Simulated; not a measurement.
# triplet [NH4]+ at 6 levels

Aim: a comparison of 6 runs (U-r2SCAN/3-21G, U-wB97X/6-31G, UB3LYP/6-31G, UBHLYP/6-31G, UPBE0/3-21G, UPBE0/6-31G) of triplet [NH4]+. 

Program for the calculation: unnamed code.

2 further runs of the same task are left out: 2 set aside as unsound or not needed.

## Step 1: The structure to begin with

[NH4]+ has 5 atoms, charge +1, and is taken as a triplet. As SMILES of the parent species, `[NH4+]`. The shape is that of a PBE0-D4/def2-TZVP optimisation. That shape belongs to the parent species and isn't relaxed for this state.

Bond lengths: N1–H2 1.024 Å, N1–H3 1.024 Å, N1–H4 1.024 Å, N1–H5 1.024 Å. Angles: H2–N1–H3 109.5°, H2–N1–H4 109.5°, H2–N1–H5 109.5°, H3–N1–H4 109.5°, H3–N1–H5 109.5°, H4–N1–H5 109.5°.

## Step 2: The energy at U-r2SCAN/3-21G (run 1)

Input file molecule.yaml:

```yaml
crystal:
  periodic: [false, false, false]
  atoms:
    - symbol: "N"
      position_ang: [0.000010, 0.000010, -0.000000]
    - symbol: H
      position_ang: [0.453330, -0.447860, 0.801010]
    - symbol: H
      position_ang: [-0.972430, 0.216180, 0.235210]
    - symbol: H
      position_ang: [0.023940, -0.633460, -0.803650]
    - symbol: H
      position_ang: [0.495160, 0.865130, -0.232580]
basis:
  gaussian:
    orbitals: 3-21G.json
total_charge: 1
magnetization:
  spin_polarized: true
  initial_magnetization: 2
hamiltonian:
  xc: {name: r2SCAN}
accuracy: high
```

The basis set 3-21G is read from a file made from the Basis Set Exchange's data (not shown).

Run with:

```bash
$ dft run molecule.yaml --threads 1 --pin off --max-ram 3480MiB --events-out events.jsonl --progress --plain --runs-dir runs
```

What it wrote:

```text
Warning: RAYON_NUM_THREADS=1 ignored (pool sized by the plan → 1); use --threads N
Functional definition: r2SCAN
  name "r2SCAN"
  parameter k0 = 0.174
  parameter k1 = 0.065
  parameter a1 = 4.9479
  exchange = r2scan_x(k0 = k0, k1 = k1, a1 = a1)
  correlation = r2scan_c
338 factors; integrals over basis functions are off by at most 3.8e-9 eV
mean field evaluation 1: about -1518.8731 eV, gradient 3.6e1 eV
mean field evaluation 2: about -1518.3434 eV, gradient 3.7e1 eV
mean field evaluation 4: about -1523.7890 eV, gradient 2.0e0 eV
mean field evaluation 8: about -1523.8808 eV, gradient 3.2e-1 eV
mean field evaluation 16: about -1523.8901 eV, gradient 1.5e-3 eV
mean field evaluation 32: about -1523.8901 eV, gradient 2.8e-8 eV
mean field -1523.89008948 eV, -56.0019278587 hartree, gradient 1.8e-8 eV, S^2 2.002170; 4 other end points of the search recorded, 0 dependent functions left out
reference -1523.89009019 eV, -56.0019278847 hartree; 6, 4 occupied and 11, 13 virtual orbitals, 338 factors
Total energy: -1523.89009019 eV, -56.0019278847 hartree
```

Run time: 5.1 s. Hardware: 1 thread of Arm Neoverse V1, shared host; peak memory 0.16 GiB.

## Step 3: The energy at U-wB97X/6-31G (run 2)

Input file input.yaml:

```yaml
basis:
  gaussian: {orbitals: 6-31G}
crystal:
  periodic: [false, false, false]
  atoms:
    - {symbol: N, position_ang: [0.000010, 0.000010, -0.000000]}
    - {symbol: H, position_ang: [0.453330, -0.447860, 0.801010]}
    - {symbol: H, position_ang: [-0.972430, 0.216180, 0.235210]}
    - {symbol: H, position_ang: [0.023940, -0.633460, -0.803650]}
    - {symbol: H, position_ang: [0.495160, 0.865130, -0.232580]}
total_charge: 1
magnetization: {spin_polarized: true, initial_magnetization: 2}
hamiltonian: {xc: {name: wB97X}}
accuracy: high
```

Run with:

```bash
$ dft run input.yaml --threads 1 --pin off --max-ram 3480MiB --events-out events.jsonl --progress --plain --runs-dir runs
```

What it wrote, shortened:

```text
Warning: RAYON_NUM_THREADS=1 ignored (pool sized by the plan → 1); use --threads N
Functional definition: wB97X
  name "wB97X"
[...]
      + exact_x_lr(omega)
[...]
      + integral(e_c_pw_opposite_spin*poly(b97_u_opposite, 1, cos1, cos2, cos3, cos4))
410 factors; integrals over basis functions are off by at most 3.2e-9 eV
148 factors; integrals over basis functions are off by at most 1.6e-9 eV
[...]
mean field -1532.18901481 eV, -56.3069077394 hartree, gradient 2.5e-8 eV, S^2 2.002248; 6 other end points of the search recorded, 0 dependent functions left out
reference -1532.18901557 eV, -56.3069077671 hartree; 6, 4 occupied and 11, 13 virtual orbitals, 410 factors
Total energy: -1532.18901557 eV, -56.3069077671 hartree
```

Run time: 6 s. Hardware: 1 thread of Arm Neoverse V1, shared host; peak memory 0.27 GiB.

Runs 3 to 5 aren't shown in full; the table further down has their settings and results.

## Step 4: The energy at UPBE0/6-31G (run 6)

Input file molecule.yaml:

```yaml
crystal:
  periodic: [false, false, false]
  atoms:
    - {symbol: N, position_ang: [0.000010, 0.000010, -0.000000]}
    - {symbol: H, position_ang: [0.453330, -0.447860, 0.801010]}
    - {symbol: H, position_ang: [-0.972430, 0.216180, 0.235210]}
    - {symbol: H, position_ang: [0.023940, -0.633460, -0.803650]}
    - {symbol: H, position_ang: [0.495160, 0.865130, -0.232580]}
basis:
  gaussian:
    orbitals: 6-31G
total_charge: 1
magnetization:
  spin_polarized: true
  initial_magnetization: 2
hamiltonian:
  xc: pbe0
accuracy: high
```

Run with:

```bash
$ dft run molecule.yaml --threads 1 --pin off --max-ram 3480MiB --events-out events.jsonl --progress --plain --runs-dir runs
```

What it wrote:

```text
Warning: RAYON_NUM_THREADS=1 ignored (pool sized by the plan → 1); use --threads N
Functional definition: PBE0
  name "PBE0"
  parameter a = 0.25
  parameter kappa = 0.804
  parameter beta = 0.06672455060314922
  exchange = (1 - a)*pbe_x(kappa = kappa, mu = beta*pi^2/3) + a*exact_x
  correlation = pbe_c(beta = beta)
410 factors; integrals over basis functions are off by at most 3.2e-9 eV
mean field evaluation 1: about -1525.9103 eV, gradient 3.5e1 eV
mean field evaluation 2: about -1526.5180 eV, gradient 3.3e1 eV
mean field evaluation 4: about -1531.2100 eV, gradient 5.9e-1 eV
mean field evaluation 8: about -1531.2358 eV, gradient 8.3e-2 eV
mean field evaluation 16: about -1531.2375 eV, gradient 2.3e-4 eV
mean field evaluation 32: about -1530.7564 eV, gradient 3.8e0 eV
mean field -1531.23750916 eV, -56.2719405517 hartree, gradient 3.6e-8 eV, S^2 2.001527; 2 other end points of the search recorded, 0 dependent functions left out
reference -1531.23751080 eV, -56.2719406119 hartree; 6, 4 occupied and 11, 13 virtual orbitals, 410 factors
Total energy: -1531.23751080 eV, -56.2719406119 hartree
```

It took 1.5 s on 1 thread of Arm Neoverse V1, shared host; peak memory 0.1 GiB.

## Step 5: All runs side by side

| run | level | energy (Eh) | ⟨S²⟩ | wall time |
| --- | --- | --- | --- | --- |
| 1 | U-r2SCAN/3-21G | -56.001928 | 2.002 | 5.1 s |
| 2 | U-wB97X/6-31G | -56.306908 | 2.002 | 6 s |
| 3 | UB3LYP/6-31G | -56.344448 | 2.001 | 3.3 s |
| 4 | UBHLYP/6-31G | -56.298364 | 2.002 | 2.2 s |
| 5 | UPBE0/3-21G | -55.970702 | 2.001 | 1.4 s |
| 6 | UPBE0/6-31G | -56.271941 | 2.002 | 1.5 s |

## Step 6: Summary of results

```
           quantity         value
run 6: total energy  -56.27194 Eh
        run 6: ⟨S²⟩         2.002
```

In words: Totals of different functionals can't be ranked against each other. All runs together took 20 s, the longest 6 s.
